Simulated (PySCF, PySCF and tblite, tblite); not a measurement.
# C₃H₉O₂+: a path driven as rotation about a bond, and NMR exchange, part 2 of 2

PySCF and tblite. Atoms count from 0.

## 11. Nudged elastic band, band settings drawn wide

Job settings and geometry (Å):

```
{"job": {"images": 11, "spring": 0.1, "start": "idpp", "climb": true, "fmax": 0.1, "method": "GFN2-xTB", "steps": 200, "xc": "GFN2-xTB", "basis": "xTB", "kind": "neb"}, "charge": 1, "multiplicity": 1}
O      0.847221    -0.770423     1.176761
C      1.249436    -0.313410    -0.131987
C     -0.015024    -0.205135    -0.981823
C     -0.984864     0.788231    -0.357507
O     -1.310496     0.379281     1.007198
H      1.577408    -0.696972     1.805017
H      1.742895     0.659796    -0.051707
H      1.947369    -1.033107    -0.565336
H     -0.479705    -1.189294    -1.066398
H      0.250977     0.126865    -1.983525
H     -1.905401     0.881628    -0.932942
H     -0.529562     1.776563    -0.260143
H     -2.030048    -0.278002     1.005739
H     -0.360886    -0.126493     1.314486
```

Log:

```text
image   E - E0 / eV
  0       0.0000
  1       0.0081
  2       0.0701
  3       0.1886
  4       0.3095
  5       0.3214
  6       0.1845
  7       0.0964
  8       0.0327
  9       0.0116
 10      -0.0000
```

The highest point is number 5, 7.4 kcal/mol above the first.

## 12. Shieldings, start: PBE0/6-31++G**

Job settings and geometry (Å):

```
{"job": {"kind": "nmr", "xc": "PBE0", "basis": "6-31++G**", "pop": false}, "charge": 1, "multiplicity": 1}
O      0.821357    -0.708588     1.175378
C      1.261778    -0.322787    -0.152507
C      0.004717    -0.182861    -0.988897
C     -0.989076     0.778017    -0.368359
O     -1.278748     0.346652     1.008975
H      1.520841    -0.662591     1.843650
H      1.815330     0.627983    -0.088547
H      1.927695    -1.103361    -0.545376
H     -0.459860    -1.172019    -1.136390
H      0.277185     0.185478    -1.990128
H     -1.939751     0.832931    -0.913820
H     -0.586771     1.794878    -0.262543
H     -2.055191    -0.233694     1.064786
H     -0.320184    -0.180510     1.331612
```

Log:

```text
coarse grid: 11016 points
cycle   1  E = -269.6166668026  dE =  7.921e-01  |g| = 5.158e-01  |ddm| = 3.143e+00
cycle   2  E = -269.6009612777  dE =  1.571e-02  |g| = 5.985e-01  |ddm| = 1.048e+00
cycle   3  E = -269.6647240910  dE = -6.376e-02  |g| = 7.645e-02  |ddm| = 5.202e-01
cycle   4  E = -269.6658716920  dE = -1.148e-03  |g| = 1.862e-02  |ddm| = 1.050e-01
cycle   5  E = -269.6659439189  dE = -7.223e-05  |g| = 6.413e-03  |ddm| = 2.189e-02
cycle   6  E = -269.6659519410  dE = -8.022e-06  |g| = 1.655e-03  |ddm| = 6.341e-03
final grid: 104392 points
cycle   7  E = -269.6217960749  dE = -3.860e-05  |g| = 1.025e-02  |ddm| = 5.428e-02
cycle   8  E = -269.6217806590  dE =  1.542e-05  |g| = 1.369e-02  |ddm| = 1.768e-02
cycle   9  E = -269.6218178654  dE = -3.721e-05  |g| = 8.284e-04  |ddm| = 1.052e-02
cycle  10  E = -269.6218180133  dE = -1.479e-07  |g| = 1.941e-04  |ddm| = 9.718e-04
cycle  11  E = -269.6218180208  dE = -7.512e-09  |g| = 4.890e-05  |ddm| = 2.294e-04
cycle  12  E = -269.6218180211  dE = -3.345e-10  |g| = 2.724e-05  |ddm| = 6.102e-05
converged SCF energy = -269.6218180211

GIAO shielding tensors (ppm)
atom      isotropic    diamagn.    paramagn.     s11        s22        s33       span
  0 O      298.353     394.623     -96.270    269.149    274.083    351.827     82.678
  1 C      126.989     243.054    -116.065     94.424    115.249    171.294     76.870
  2 C      170.777     248.242     -77.465    160.477    173.368    178.484     18.007
  3 C      123.138     243.892    -120.754     82.895    114.039    172.481     89.585
  4 O      288.214     398.517    -110.303    270.730    276.745    317.169     46.439
  5 H       28.115      27.672       0.444     19.259     22.814     42.274     23.015
  6 H       26.617      28.494      -1.877     22.621     25.858     31.371      8.750
  7 H       26.521      28.063      -1.542     22.054     25.618     31.892      9.838
  8 H       28.643      29.045      -0.402     24.578     27.254     34.097      9.520
  9 H       29.353      28.059       1.294     25.349     26.200     36.511     11.162
 10 H       26.506      28.365      -1.859     22.023     25.921     31.574      9.551
 11 H       26.385      28.409      -2.023     22.181     26.015     30.959      8.778
 12 H       27.517      28.813      -1.296     19.867     22.427     40.258     20.390
 13 H       12.387      18.529      -6.142     -7.239      2.989     41.410     48.649
```

It took 14 s on 1 thread of Intel Xeon Platinum 8488C, shared host; peak memory 0.64 GiB.

This run: HOMO -14.12 eV, LUMO -4.64 eV.

## 13. Single-point energy, saddle of leg 1: PBE0/6-31++G**

Job settings and geometry (Å):

```
{"job": {"kind": "sp", "xc": "PBE0", "basis": "6-31++G**", "pop": false}, "charge": 1, "multiplicity": 1}
O      0.791814    -0.728588     1.183173
C      1.239876    -0.349631    -0.114107
C      0.004122    -0.177041    -0.978291
C     -1.012987     0.784797    -0.420940
O     -1.431304     0.354475     0.967308
H      1.513089    -1.118393     1.692449
H      1.822471     0.588422    -0.064365
H      1.886906    -1.123401    -0.556665
H     -0.472886    -1.157883    -1.150942
H      0.286408     0.198200    -1.975656
H     -1.953251     0.807881    -0.984079
H     -0.643292     1.809038    -0.279596
H     -1.233556    -0.608354     1.061371
H     -0.797410     0.720476     1.620339
```

Log:

```text
coarse grid: 11016 points
cycle   1  E = -269.5871782672  dE =  7.714e-01  |g| = 5.763e-01  |ddm| = 3.112e+00
cycle   2  E = -269.5463446122  dE =  4.083e-02  |g| = 7.501e-01  |ddm| = 1.071e+00
cycle   3  E = -269.6497548256  dE = -1.034e-01  |g| = 9.054e-02  |ddm| = 5.979e-01
cycle   4  E = -269.6512970383  dE = -1.542e-03  |g| = 2.675e-02  |ddm| = 1.138e-01
cycle   5  E = -269.6514347821  dE = -1.377e-04  |g| = 8.409e-03  |ddm| = 2.521e-02
cycle   6  E = -269.6514480375  dE = -1.326e-05  |g| = 2.030e-03  |ddm| = 8.575e-03
cycle   7  E = -269.6514488337  dE = -7.962e-07  |g| = 5.957e-04  |ddm| = 2.050e-03
final grid: 104392 points
cycle   8  E = -269.6048803421  dE = -2.860e-05  |g| = 9.518e-03  |ddm| = 4.083e-02
cycle   9  E = -269.6048666459  dE =  1.370e-05  |g| = 1.275e-02  |ddm| = 1.822e-02
cycle  10  E = -269.6049003049  dE = -3.366e-05  |g| = 9.473e-04  |ddm| = 1.016e-02
cycle  11  E = -269.6049004914  dE = -1.865e-07  |g| = 1.685e-04  |ddm| = 9.184e-04
cycle  12  E = -269.6049004972  dE = -5.766e-09  |g| = 4.917e-05  |ddm| = 2.636e-04
cycle  13  E = -269.6049004975  dE = -3.631e-10  |g| = 2.508e-05  |ddm| = 6.438e-05
converged SCF energy = -269.6049004975
```

Run time: 7.5 s. Hardware: 1 thread of Intel Xeon Platinum 8488C, shared host; peak memory 0.58 GiB.

This run: HOMO -13.20 eV, LUMO -5.03 eV.

## 14. Second level: PBE0/6-31++G** + D3(BJ)

Job settings and geometry (Å):

```
{"job": {"smiles": "OCCC[OH2+]", "charge": 1, "mult": 1, "motion": "rotation", "what": "single bond", "atoms": [3, 4], "drives": [{"terms": [["t", [2, 3, 4, 12], 0.16666666666666666], ["t", [2, 3, 4, 13], 0.16666666666666666], ["t", [10, 3, 4, 12], 0.16666666666666666], ["t", [10, 3, 4, 13], 0.16666666666666666], ["t", [11, 3, 4, 12], 0.16666666666666666], ["t", [11, 3, 4, 13], 0.16666666666666666]], "by": 120, "n": 8}], "study": "path", "level": {"kind": "nmr", "xc": "PBE0", "basis": "6-31++G**", "wide": true}, "fields": [90, 250, 900], "first": 5, "seed": 761, "refine": {"xc": "PBE0", "basis": "def2-SVP"}, "kind": "pathvar"}, "charge": 1, "multiplicity": 1}
O      0.847221    -0.770423     1.176761
C      1.249436    -0.313410    -0.131987
C     -0.015024    -0.205135    -0.981823
C     -0.984864     0.788231    -0.357507
O     -1.310496     0.379281     1.007198
H      1.577408    -0.696972     1.805017
H      1.742895     0.659796    -0.051707
H      1.947369    -1.033107    -0.565336
H     -0.479705    -1.189294    -1.066398
H      0.250977     0.126865    -1.983525
H     -1.905401     0.881628    -0.932942
H     -0.529562     1.776563    -0.260143
H     -2.030048    -0.278002     1.005739
H     -0.360886    -0.126493     1.314486
```

Log:

```text
stationary points (kcal/mol above the start)
  n  kind          group   xTB      DFT    lowest mode
  0  minimum      C1       0.00     0.00     143.4
  1  saddle       C1       7.54    10.62    -379.8
  2  minimum      C1      -0.00     0.00     143.8

GFN2-xTB energies: T/K, barrier G, reaction G (kcal/mol), k forward, k back (1/s)
 150.00     8.38     0.01       3.84       4.01
 200.00     8.34     0.01    6.4e+03   6.61e+03
 250.00     8.30     0.01   5.77e+05   5.92e+05
 298.15     8.27     0.01   1.08e+07   1.11e+07
 350.00     8.24     0.01   1.05e+08   1.07e+08
 400.00     8.22     0.01    5.4e+08    5.5e+08
 500.00     8.21     0.02   5.39e+09   5.48e+09

PBE0-D3(BJ)/def2-SVP energies: T/K, barrier G, reaction G (kcal/mol), k forward, k back (1/s)
 150.00    11.97     0.01   2.31e-05    2.4e-05
 200.00    11.93     0.01      0.776      0.801
 250.00    11.89     0.01        424        436
 298.15    11.85     0.01   2.55e+04   2.61e+04
 350.00    11.82     0.01   6.06e+05   6.18e+05
 400.00    11.80     0.01   5.94e+06   6.05e+06
 500.00    11.79     0.02   1.46e+08   1.49e+08

BHandHLYP/pcSseg-1 + D3(BJ), IEF-PCM chloroform energies: T/K, barrier G, reaction G (kcal/mol), k forward, k back (1/s)
 150.00     9.00     0.01      0.489      0.509
 200.00     8.96     0.01   1.36e+03   1.41e+03
 250.00     8.92     0.01   1.67e+05   1.72e+05
 298.15     8.88     0.01   3.84e+06   3.92e+06
 350.00     8.85     0.01   4.33e+07   4.42e+07
 400.00     8.83     0.01   2.49e+08   2.54e+08
 500.00     8.82     0.02    2.9e+09   2.95e+09

PBE0/6-31++G** + D3(BJ) energies: T/K, barrier G, reaction G (kcal/mol), k forward, k back (1/s)
 150.00    11.47     0.01   0.000122   0.000128
 200.00    11.43     0.01       2.71        2.8
 250.00    11.39     0.01   1.16e+03   1.19e+03
 298.15    11.35     0.01   5.92e+04   6.05e+04
 350.00    11.32     0.01   1.24e+06   1.26e+06
 400.00    11.30     0.01   1.11e+07   1.13e+07
 500.00    11.29     0.02   2.41e+08   2.45e+08
```

It took 3.4 min on 1 thread of Intel Xeon Platinum 8488C, shared host; peak memory 0.72 GiB. This counts the runs that the step sums up.

Barriers by level (kcal/mol; entropies in cal/(mol K)). Zero-point and thermal terms come from xTB in every row. ΔG‡ leaves symmetry out; the rate counts equivalent paths (a factor of 2); effective ΔG‡, where given, is the barrier that would give that rate by Eyring's equation alone:

| level | ΔE‡ | with zero-point | ΔH‡ | ΔS‡ | ΔG‡ (298 K) | ΔE of reaction | k at 298 K (1/s) | effective ΔG‡ |
| --- | --- | --- | --- | --- | --- | --- | --- | --- |
| GFN2-xTB | 7.54 | 8.46 | 8.55 | 0.9 | 8.27 | 0.00 | 1.1e+07 | 7.86 |
| PBE0-D3(BJ)/def2-SVP | 11.12 | 12.04 | 12.13 | 0.9 | 11.85 | 0.00 | 2.6e+04 | 11.44 |
| BHandHLYP/pcSseg-1 + D3(BJ), IEF-PCM chloroform | 8.15 | 9.07 | 9.16 | 0.9 | 8.88 | 0.00 | 3.8e+06 | 8.47 |
| PBE0/6-31++G** + D3(BJ) | 10.62 | 11.54 | 11.63 | 0.9 | 11.35 | 0.00 | 5.9e+04 | 10.94 |

## 15. Summary of results

This closing draws on all 2 parts.

| quantity | value |
| --- | --- |
| barrier (BHandHLYP/pcSseg-1 + D3(BJ), IEF-PCM chloroform) | ΔE‡ 8.2, ΔG‡(298 K) 8.9 kcal/mol |
| barrier (GFN2-xTB) | ΔE‡ 7.5 kcal/mol |
| rate at 298 K | 3.8e+06 s⁻¹ |
| end of the path | the start, renumbered or mirrored |
| coalescence of 1H H5 | 229 K at 900 MHz |

In words: The barrier is 8.2 kcal/mol at the DFT level (xTB: 7.5); with thermal terms and the count of paths the DFT value gives a rate of 3.8e+06 s⁻¹ at 298 K. An error of 1.4 kcal/mol changes that rate tenfold. The 1H lines of H5 and its partners, 14010 Hz apart at 900 MHz, merge at 229 K, so by this path alone the exchange at 298 K is fast for them; other paths were not followed. It was not proven that each saddle links the two ends. Bonds changed along the way. PBE0/6-31++G** + D3(BJ) moves the barrier from 8.2 to 10.6 kcal/mol.
